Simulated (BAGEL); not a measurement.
# One shape, several levels: doublet CH3AlO+

Aim: a comparison of 3 runs (UHF/3-21G, ROHF/6-31G*, ROHF/aug-cc-pVDZ) of doublet CH3AlO+. 

The calculation is run with BAGEL 1.2.2.

## 1. Starting point

The species is CH3AlO+ (6 atoms), meant as a doublet with charge +1. SMILES of the parent species: `[CH3][Al]=[O]`. Geometry: relaxed at PBE0-D4/def2-TZVP. That shape belongs to the parent species and isn't relaxed for this state.

Bond lengths: C1–Al2 1.935 Å, Al2–O3 1.596 Å, C1–H4 1.092 Å, C1–H5 1.092 Å, C1–H6 1.092 Å. Angles: C1–Al2–O3 180.0°, Al2–C1–H4 110.5°, Al2–C1–H5 110.5°, Al2–C1–H6 110.5°, H4–C1–H5 108.4°, H4–C1–H6 108.4°, H5–C1–H6 108.4°.

## 2. A single-point energy at UHF/3-21G (density fitting with qzvpp-jkfit) (run 1)

The input, job.json:

```json
{ "bagel": [

{
  "title": "molecule",
  "basis": "3-21g",
  "df_basis": "qzvpp-jkfit",
  "angstrom": "true",
  "geometry": [
    { "atom": "C", "xyz": [   -0.412500,    0.498200,   -0.315400 ] },
    { "atom": "Al", "xyz": [    0.696700,   -0.841400,    0.532500 ] },
    { "atom": "O", "xyz": [    1.611700,   -1.946300,    1.232100 ] },
    { "atom": "H", "xyz": [    0.065200,    1.479100,   -0.263900 ] },
    { "atom": "H", "xyz": [   -1.383600,    0.560900,    0.180800 ] },
    { "atom": "H", "xyz": [   -0.577400,    0.249400,   -1.366100 ] }
  ]
},
{
  "title": "uhf",
  "charge": 1,
  "nopen": 1
},
{
  "title": "print",
  "file": "orbitals.molden",
  "orbitals": "true"
}

]}
```

Started as:

```console
$ BAGEL_NUM_THREADS=1 BAGEL job.json > job.out
```

The log of the run:

```text
* using 1 threads per process

  ===============================================================
  ===============================================================

  *** Geometry ***

  { "atom" : "C", "xyz" : [     -0.779512,      0.941462,     -0.596020 ] },
  { "atom" : "Al", "xyz" : [      1.316572,     -1.590016,      1.006279 ] },
  { "atom" : "O", "xyz" : [      3.045672,     -3.677974,      2.328332 ] },
  { "atom" : "H", "xyz" : [      0.123210,      2.795094,     -0.498699 ] },
  { "atom" : "H", "xyz" : [     -2.614625,      1.059947,      0.341662 ] },
  { "atom" : "H", "xyz" : [     -1.091128,      0.471298,     -2.581555 ] },

  Number of auxiliary basis functions:      334

  Since a DF basis is specified, we compute 2- and 3-index integrals:
    o Being stored without compression. Storage requirement is 0.004 GB

  Number of basis functions:       37
  Number of electrons      :       30

    * METHOD: MOLECULE                             0.05

  *** Open-shell HF ***

  === Nuclear Repulsion ===
    83.9095531779

      * DIIS with orbital gradients will be used.

  === UHF iteration (3-21g) ===
      0       -353.69002027          0.09074224           0.01
      1       -352.92562075          0.21356334           0.01
      2       -352.80421217          0.19708963           0.01
[... 33 lines of this table left out ...]
     36       -354.11813247          0.00000001           0.01
    * SCF iteration converged.

    * S^2 (UHF) is 0.7638

    * Permanent dipole moment:
           (    0.502130,    -0.606172,     0.383972) a.u.

    * METHOD: UHF                                  0.53

    * METHOD: PRINT                                0.00

  ===============================================================
```

Run time: 0.72 s. Hardware: 1 thread of Arm Neoverse V2, shared host.

## 3. A single-point energy at ROHF/6-31G(d) (density fitting with qzvpp-jkfit, spherical functions) (run 2)

The input, job.json:

```json
{ "bagel": [

{
  "title": "molecule",
  "basis": "6-31gs.json",
  "df_basis": "qzvpp-jkfit",
  "angstrom": true,
  "geometry": [
    { "atom": "C", "xyz": [      -0.412500,       0.498200,      -0.315400 ] },
    { "atom": "Al", "xyz": [       0.696700,      -0.841400,       0.532500 ] },
    { "atom": "O", "xyz": [       1.611700,      -1.946300,       1.232100 ] },
    { "atom": "H", "xyz": [       0.065200,       1.479100,      -0.263900 ] },
    { "atom": "H", "xyz": [      -1.383600,       0.560900,       0.180800 ] },
    { "atom": "H", "xyz": [      -0.577400,       0.249400,      -1.366100 ] }
  ]
},

{
  "title": "rohf",
  "charge": 1,
  "nopen": 1
},

{
  "title": "print",
  "file": "orbitals.molden",
  "orbitals": true
}

]}
```

The basis set 6-31G* is read from a file made from the Basis Set Exchange's data (not shown).

Started as:

```console
$ BAGEL_NUM_THREADS=1 BAGEL job.json > job.out
```

The log of the run:

```text
* using 1 threads per process

  ===============================================================
  ===============================================================

  *** Geometry ***

  { "atom" : "C", "xyz" : [     -0.779512,      0.941462,     -0.596020 ] },
  { "atom" : "Al", "xyz" : [      1.316572,     -1.590016,      1.006279 ] },
  { "atom" : "O", "xyz" : [      3.045672,     -3.677974,      2.328332 ] },
  { "atom" : "H", "xyz" : [      0.123210,      2.795094,     -0.498699 ] },
  { "atom" : "H", "xyz" : [     -2.614625,      1.059947,      0.341662 ] },
  { "atom" : "H", "xyz" : [     -1.091128,      0.471298,     -2.581555 ] },

  Number of auxiliary basis functions:      334

  Since a DF basis is specified, we compute 2- and 3-index integrals:
    o Being stored without compression. Storage requirement is 0.007 GB

  Number of basis functions:       52
  Number of electrons      :       30

    * METHOD: MOLECULE                             0.07

  *** Open-shell HF ***

  === Nuclear Repulsion ===
    83.9095531779

      * DIIS with orbital gradients will be used.

  === ROHF iteration (6-31gs.json) ===
      0       -355.56142630          0.07469268           0.02
      1       -354.66535519          0.16266475           0.02
      2       -354.52537506          0.14257044           0.02
[... 24 lines of this table left out ...]
     27       -356.04032007          0.00000001           0.02
    * SCF iteration converged.

    * S^2 (ROHF) is 0.7500

    * Permanent dipole moment:
           (    0.469146,    -0.566346,     0.358772) a.u.

    * METHOD: ROHF                                 0.61

    * METHOD: PRINT                                0.01

  ===============================================================
```

It took 0.82 s on 1 thread of Arm Neoverse V2, shared host.

## 4. The energy at ROHF/aug-cc-pVDZ (density fitting with qzvpp-jkfit) (run 3)

The input, calc.json:

```json
{ "bagel": [

{
  "title": "molecule",
  "basis": "aug-cc-pvdz.json",
  "df_basis": "qzvpp-jkfit",
  "angstrom": "true",
  "geometry": [
    { "atom": "C", "xyz": [   -0.412500,    0.498200,   -0.315400 ] },
    { "atom": "Al", "xyz": [    0.696700,   -0.841400,    0.532500 ] },
    { "atom": "O", "xyz": [    1.611700,   -1.946300,    1.232100 ] },
    { "atom": "H", "xyz": [    0.065200,    1.479100,   -0.263900 ] },
    { "atom": "H", "xyz": [   -1.383600,    0.560900,    0.180800 ] },
    { "atom": "H", "xyz": [   -0.577400,    0.249400,   -1.366100 ] }
  ]
},
{ "title": "rohf", "charge": 1, "nopen": 1 },
{ "title": "print", "file": "orbitals.molden", "orbitals": "true" }

]}
```

The basis set aug-cc-pVDZ is read from a file made from the Basis Set Exchange's data (not shown).

Started as:

```console
$ BAGEL_NUM_THREADS=1 BAGEL calc.json > calc.out
```

The log of the run:

```text
* using 1 threads per process

  ===============================================================
  ===============================================================

  *** Geometry ***

  { "atom" : "C", "xyz" : [     -0.779512,      0.941462,     -0.596020 ] },
  { "atom" : "Al", "xyz" : [      1.316572,     -1.590016,      1.006279 ] },
  { "atom" : "O", "xyz" : [      3.045672,     -3.677974,      2.328332 ] },
  { "atom" : "H", "xyz" : [      0.123210,      2.795094,     -0.498699 ] },
  { "atom" : "H", "xyz" : [     -2.614625,      1.059947,      0.341662 ] },
  { "atom" : "H", "xyz" : [     -1.091128,      0.471298,     -2.581555 ] },

  Number of auxiliary basis functions:      334

  Since a DF basis is specified, we compute 2- and 3-index integrals:
    o Being stored without compression. Storage requirement is 0.027 GB

  Number of basis functions:      100
  Number of electrons      :       30

    * METHOD: MOLECULE                             0.09

  *** Open-shell HF ***

  === Nuclear Repulsion ===
    83.9095531779

      * DIIS with orbital gradients will be used.

  === ROHF iteration (aug-cc-pvdz.json) ===
      0       -355.65136043          0.03972258           0.05
      1       -355.43509523          0.06658326           0.05
      2       -355.26488891          0.05596716           0.05
[... 18 lines of this table left out ...]
     21       -356.06906494          0.00000001           0.05
    * SCF iteration converged.

    * S^2 (ROHF) is 0.7500

    * Permanent dipole moment:
           (    0.504069,    -0.608533,     0.385470) a.u.

    * METHOD: ROHF                                 1.19

    * METHOD: PRINT                                0.02

  ===============================================================
```

Wall time 1.4 s (1 thread of Arm Neoverse V2, shared host).

## 5. Overview of the runs

| run | level | energy (Eh) | ⟨S²⟩ | wall time |
| --- | --- | --- | --- | --- |
| 1 | UHF/3-21G (density fitting with qzvpp-jkfit) | -354.118132 | 0.764 | 0.72 s |
| 2 | ROHF/6-31G* (density fitting with qzvpp-jkfit, spherical functions) | -356.040320 | 0.750 | 0.82 s |
| 3 | ROHF/aug-cc-pVDZ (density fitting with qzvpp-jkfit) | -356.069065 | 0.750 | 1.4 s |

## 6. What came out

| quantity | value |
| --- | --- |
| run 3: total energy | -356.06906 Eh |
| run 3: ⟨S²⟩ | 0.750 |

In words: All runs together took 3 s, the longest 1.4 s.
